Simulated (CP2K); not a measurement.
**C3H3NO (oxazole) at MP2/def2-SVP**

What is the energy change on altering one bond length of C3H3NO (oxazole) at MP2/def2-SVP? 

The results are computed with CP2K 2026.2.

## Step 1: The system as given

C3H3NO: 8 atoms, total charge 0, spin state singlet. SMILES: `c1cocn1`. Geometry: relaxed at PBE0-D4/def2-TZVP.

Bond lengths: C1–C2 1.348 Å, C2–O3 1.358 Å, O3–C4 1.344 Å, C1–N5 1.382 Å, C4–N5 1.285 Å, C1–H6 1.078 Å, C2–H7 1.076 Å, C4–H8 1.079 Å. Some angles: C1–C2–O3 107.9°, C2–C1–N5 109.0°, C2–O3–C4 104.3°, O3–C4–N5 114.7°, C1–N5–C4 104.2°, C1–C2–H7 135.2°, O3–C2–H7 117.0°, C2–C1–H6 129.0°, N5–C1–H6 122.1°, O3–C4–H8 116.9°.

## Step 2: A single-point energy at MP2/def2-SVP

molecule.inp

```
&FORCE_EVAL
   METHOD QS
   &DFT
      BASIS_SET_FILE_NAME ./def2_svp.basis
      POTENTIAL_FILE_NAME POTENTIAL
      CHARGE 0
      MULTIPLICITY 1
      &QS
         METHOD GAPW
         EPS_DEFAULT 1.0E-10
      &END QS
      &MGRID
         CUTOFF 280
         REL_CUTOFF 50
         NGRIDS 4
      &END MGRID
      &POISSON
         PERIODIC NONE
         POISSON_SOLVER MULTIPOLE
      &END POISSON
      &SCF
         SCF_GUESS ATOMIC
         EPS_SCF 1.0E-07
         MAX_SCF 100
         ADDED_MOS 5
         &DIAGONALIZATION
            ALGORITHM STANDARD
         &END DIAGONALIZATION
         &MIXING
            METHOD DIRECT_P_MIXING
            ALPHA 0.4
         &END MIXING
      &END SCF
      &XC
         &XC_FUNCTIONAL NONE
         &END XC_FUNCTIONAL
         &HF
            FRACTION 1
            &SCREENING
               EPS_SCHWARZ 1.0E-10
               SCREEN_ON_INITIAL_P F
            &END SCREENING
            &INTERACTION_POTENTIAL
               POTENTIAL_TYPE COULOMB
            &END INTERACTION_POTENTIAL
            &MEMORY
               MAX_MEMORY 1050
            &END MEMORY
         &END HF
         &WF_CORRELATION
            &MP2
               METHOD DIRECT_CANONICAL
            &END MP2
            MEMORY 900
         &END WF_CORRELATION
      &END XC
      &PRINT
         &MOMENTS
            PERIODIC F
            REFERENCE COM
            MAX_MOMENT 1
         &END MOMENTS
         &MO ON
            ENERGIES T
            OCCUPATION_NUMBERS T
            NDIGITS 6
            &EACH
               QS_SCF 0
            &END EACH
            ADD_LAST NUMERIC
         &END MO
         &LOWDIN ON
         &END LOWDIN
         &HIRSHFELD OFF
         &END HIRSHFELD
      &END PRINT
   &END DFT
   &SUBSYS
      &CELL
         ABC [angstrom] 10.4 10.7 8.5
         PERIODIC NONE
      &END CELL
      &COORD
         C     -0.061900     0.929600     0.395600
         C      1.003400     0.196300     0.014100
         O      0.543600    -0.991000    -0.459600
         C     -0.792200    -0.904500    -0.335200
         N     -1.214100     0.202900     0.162800
         H     -0.086300     1.920900     0.818200
         H      2.069100     0.345200     0.007300
         H     -1.369200    -1.756600    -0.659100
      &END COORD
      &TOPOLOGY
         &CENTER_COORDINATES
         &END CENTER_COORDINATES
      &END TOPOLOGY
      &KIND C
         BASIS_SET def2-SVP
         POTENTIAL ALL
         LEBEDEV_GRID 194
         RADIAL_GRID 100
      &END KIND
      &KIND O
         BASIS_SET def2-SVP
         POTENTIAL ALL
         LEBEDEV_GRID 194
         RADIAL_GRID 100
      &END KIND
      &KIND N
         BASIS_SET def2-SVP
         POTENTIAL ALL
         LEBEDEV_GRID 194
         RADIAL_GRID 100
      &END KIND
      &KIND H
         BASIS_SET def2-SVP
         POTENTIAL ALL
         LEBEDEV_GRID 194
         RADIAL_GRID 100
      &END KIND
   &END SUBSYS
&END FORCE_EVAL
&GLOBAL
   PROJECT_NAME molecule
   RUN_TYPE ENERGY
   PRINT_LEVEL MEDIUM
&END GLOBAL
```

Run with:

```bash
$ OMP_NUM_THREADS=1 cp2k.psmp -i molecule.inp > molecule.out 2>&1
```

The program printed (excerpt; [...] marks lines left out):

```text
CP2K| version string:                                       CP2K version 2026.2
[...]
 GLOBAL| Method name                                                        CP2K
[...]
 GLOBAL| Run type                                                         ENERGY
[...]
 DFT| Spin restricted Kohn-Sham (RKS) calculation                            RKS
 DFT| Multiplicity                                                             1
[...]
 DFT| Charge                                                                   0
[...]
 QS| Method:                                                                GAPW
[...]
 QS| Density cutoff [a.u.]:                                                140.0
[...]
 QS| Relative density cutoff [a.u.]:                                        25.0
[...]
                             - Atoms:                                          8
[...]
                             - Spherical basis functions:                     85
[...]
 Number of electrons:                                                         36
[...]
     1 P_Mix/Diag. 0.40E+00    2.2     0.38473030      -246.6015617179 -2.47E+02
[...]
    22 DIIS/Diag.  0.13E-06    0.3     0.00000003      -244.4439025873  5.68E-14
  *** SCF run converged in    22 steps ***
[...]
  Overlap energy of the core charge distribution:               0.00000867163271
  Self energy of the core charge distribution:               -212.27935870481494
  Core Hamiltonian energy:                                    -34.34649252932987
  Hartree energy:                                              75.13682789569144
  Exchange-correlation energy:                                  0.00000000000000
  Hartree-Fock Exchange energy:                               -31.42298034066148
[...]
                     Mulliken Population Analysis
 #  Atom  Element  Kind  Atomic population                           Net charge
       1     C        1          5.963045                              0.036955
       2     C        1          5.840237                              0.159763
       3     O        2          8.406273                             -0.406273
       4     C        1          5.659521                              0.340479
       5     N        3          7.343654                             -0.343654
       6     H        4          0.937124                              0.062876
       7     H        4          0.925753                              0.074247
       8     H        4          0.924392                              0.075608
 # Total charge                             36.000000                  0.000000
[...]
  Dipole moment [Debye]
    X=  0.1515086E+01 Y= -0.1785820E+00 Z= -0.1780351E+00  Total=      1.5359277
[...]
 ENERGY| Total FORCE_EVAL ( QS ) energy [hartree]           -245.186504778807830
[...]
```

It took 11 s on 1 thread of AMD EPYC 9R45 (Zen 5), shared host; peak memory 0.56 GiB.

## Step 3: The distorted shape

job.inp

```
&global
    project_name job
    run_type ENERGY
    print_level MEDIUM
&end global

&force_eval
    method QS
    &dft
        basis_set_file_name ./def2_svp.basis
        potential_file_name POTENTIAL
        &qs
            method GAPW
            eps_default 1.0E-10
        &end qs
        # real-space grids
        &mgrid
            cutoff 280
            rel_cutoff 50
            ngrids 4
        &end mgrid
        # no periodic images
        &poisson
            periodic NONE
            poisson_solver MULTIPOLE
        &end poisson
        &scf
            scf_guess ATOMIC
            eps_scf 1.0E-07
            max_scf 100
            added_mos 3
            &diagonalization
                algorithm STANDARD
            &end diagonalization
            &mixing
                method DIRECT_P_MIXING
                alpha 0.4
            &end mixing
        &end scf
        # exchange and correlation
        &xc
            &xc_functional NONE
            &end xc_functional
            # exact exchange
            &hf
                fraction 1
                &screening
                    eps_schwarz 1.0E-10
                &end screening
                &memory
                    max_memory 1050
                &end memory
            &end hf
            &wf_correlation
                &mp2
                    method DIRECT_CANONICAL
                &end mp2
                memory 900
            &end wf_correlation
        &end xc
        &print
            &moments
                periodic F
                reference COM
                max_moment 1
            &end moments
            &mo ON
                energies T
                occupation_numbers T
                ndigits 6
                &each
                    qs_scf 0
                &end each
                add_last NUMERIC
            &end mo
            &lowdin ON
            &end lowdin
            &hirshfeld OFF
            &end hirshfeld
        &end print
    &end dft
    # atoms, cell and kinds
    &subsys
        # vacuum box
        &cell
            abc 10.4 11.5 8.8
            periodic NONE
        &end cell
        &coord
            C     -0.042380     0.136573     0.057526
            C      1.022920    -0.596727    -0.323974
            O      0.563120    -1.784027    -0.797674
            C     -0.772680    -1.697527    -0.673274
            N     -1.194580    -0.590127    -0.175274
            H     -0.086300     1.920900     0.818200
            H      2.088620    -0.447827    -0.330774
            H     -1.349680    -2.549627    -0.997174
        &end coord
        &topology
            &center_coordinates
            &end center_coordinates
        &end topology
        &kind C
            basis_set def2-SVP
            potential ALL
            lebedev_grid 194
            radial_grid 100
        &end kind
        &kind O
            basis_set def2-SVP
            potential ALL
            lebedev_grid 194
            radial_grid 100
        &end kind
        &kind N
            basis_set def2-SVP
            potential ALL
            lebedev_grid 194
            radial_grid 100
        &end kind
        &kind H
            basis_set def2-SVP
            potential ALL
            lebedev_grid 194
            radial_grid 100
        &end kind
    &end subsys
&end force_eval
```

Run with:

```bash
$ OMP_NUM_THREADS=1 cp2k.psmp -i job.inp > job.out 2>&1
```

The program printed (excerpt; [...] marks lines left out):

```text
CP2K| version string:                                       CP2K version 2026.2
[...]
 GLOBAL| Method name                                                        CP2K
[...]
 GLOBAL| Run type                                                         ENERGY
[...]
 DFT| Spin restricted Kohn-Sham (RKS) calculation                            RKS
 DFT| Multiplicity                                                             1
[...]
 DFT| Charge                                                                   0
[...]
 QS| Method:                                                                GAPW
[...]
 QS| Density cutoff [a.u.]:                                                140.0
[...]
 QS| Relative density cutoff [a.u.]:                                        25.0
[...]
                             - Atoms:                                          8
[...]
                             - Spherical basis functions:                     85
[...]
 Number of electrons:                                                         36
[...]
     1 P_Mix/Diag. 0.40E+00    2.2     0.38331051      -246.2332116755 -2.46E+02
[...]
    23 DIIS/Diag.  0.16E-06    0.3     0.00000004      -244.2829123953  0.00E+00
  *** SCF run converged in    23 steps ***
[...]
  Overlap energy of the core charge distribution:               0.00000747341616
  Self energy of the core charge distribution:               -212.27935870481494
  Core Hamiltonian energy:                                    -34.79280495992350
  Hartree energy:                                              75.55245218363255
  Exchange-correlation energy:                                  0.00000000000000
  Hartree-Fock Exchange energy:                               -31.19497482891155
[...]
  Dipole moment [Debye]
    X=  0.1447482E+01 Y= -0.6718711E+00 Z= -0.3874303E+00  Total=      1.6421680
[...]
 ENERGY| Total FORCE_EVAL ( QS ) energy [hartree]           -245.045103352160197
[...]
```

Run time: 11 s. Hardware: 1 thread of AMD EPYC 9R45 (Zen 5), shared host; peak memory 0.59 GiB.

## Step 4: Outcome

Level: MP2/def2-SVP.

| quantity | value |
| --- | --- |
| first shape: total energy | -245.18650 Eh |
| first shape: dipole moment (of the density that the program reports) | 1.54 D |
| first shape: HOMO energy (Hartree–Fock orbitals) | -9.61 eV |
| first shape: LUMO energy (Hartree–Fock orbitals) | 4.02 eV |
| first shape: HOMO–LUMO gap (Hartree–Fock orbitals) | 13.63 eV |
| first shape: correlation energy | -742.6 mEh |
| distorted shape: total energy | -245.04510 Eh |
| distorted shape: dipole moment (of the density that the program reports) | 1.64 D |
| distorted shape: HOMO energy (Hartree–Fock orbitals) | -9.87 eV |
| distorted shape: LUMO energy (Hartree–Fock orbitals) | 1.46 eV |
| distorted shape: HOMO–LUMO gap (Hartree–Fock orbitals) | 11.34 eV |
| distorted shape: correlation energy | -762.2 mEh |
| energy change with the C1–H6 bond stretched from 1.078 to 1.940 Å | 3.848 eV |

What this shows: With the C1–H6 bond stretched from 1.078 to 1.940 Å the energy rises by 3.85 eV (371 kJ/mol). The first shape isn't relaxed at this level, so the change isn't measured from a minimum. A restricted reference can't describe the breaking bond well at this length.
